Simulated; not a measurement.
Species: Ti, charge 1, quartet.

Total energies in hartree. Open shells are spin-unrestricted; no spin-orbit coupling. The -DK rows use spin-free X2C, correlate 3s3p of the metal (1s2s2p frozen) and give its partners the cc-pVXZ-DK valence sets. Open-shell metal atoms are single determinants, not pure terms.

| species | HF/cc-pwCVTZ-DK | CCSD(T)/cc-pwCVTZ-DK | HF/cc-pwCVQZ-DK | CCSD(T)/cc-pwCVQZ-DK | CCSDT(Q)/cc-pwCVTZ-DK |
|---|---|---|---|---|---|
| 1: Ti+ (quartet) | -852.54628 | -852.91676 | -852.54754 | -852.93326 | -852.91731 |
| 2: Ti++ (triplet) | -852.07087 | -852.41786 | -852.07217 | -852.43421 | -852.41834 |

Question: Work out the second ionisation energy (Ti++ (triplet) against Ti+ (quartet)) in eV: take Hartree-Fock from cc-pwCVQZ-DK, extrapolate the CCSD(T) correlation energy as X^-3 (X = 3, 4), and add CCSDT(Q) - CCSD(T) in cc-pwCVTZ-DK. 1 hartree = 27.211 eV.

Answer: 
Species 1: correlation (64·(-0.38572) - 27·(-0.37048))/37 = -0.39684; step -0.00055; E1 = -852.54754 + (-0.39684) + (-0.00055) = -852.94493
Species 2: correlation (64·(-0.36204) - 27·(-0.34699))/37 = -0.37302; step -0.00048; E2 = -852.07217 + (-0.37302) + (-0.00048) = -852.44567
-1·E1 +1·E2 = 0.49926 hartree = 13.59 eV. Measured: 13.58 eV (NIST values in pymatgen's periodic table), between the lowest fine-structure levels. The composite differs from it by +0.01 eV; spin-orbit terms and the partners' cores are not in it.
